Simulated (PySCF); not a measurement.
Gas-phase reaction: 2 C2HF3 + C2H4 → 3 CH2CF2

Energies from PySCF, thermal terms from the rigid-rotor harmonic-oscillator model, ideal gas at 1 bar. † marks an energy on the PBE0/def2-TZVP geometry and frequencies. MP2 freezes the core. All species are closed-shell singlets. MP2 isn't extrapolated to the basis-set limit.

| level | ΔH°(298 K), kJ |
|---|---|
| BLYP/def2-TZVP† | ___ |
| MP2/def2-SVP† | ___ |
| PBE/def2-TZVP† | -111 |
| PBE0/def2-QZVP† | -112 |
| r2SCAN/def2-TZVP† | ___ |
| ωB97M-V/def2-TZVP† | -114 |

What belongs in the gaps?


- BLYP/def2-TZVP†, ΔH°(298 K), kJ: -103
- MP2/def2-SVP†, ΔH°(298 K), kJ: -122
- r2SCAN/def2-TZVP†, ΔH°(298 K), kJ: -121
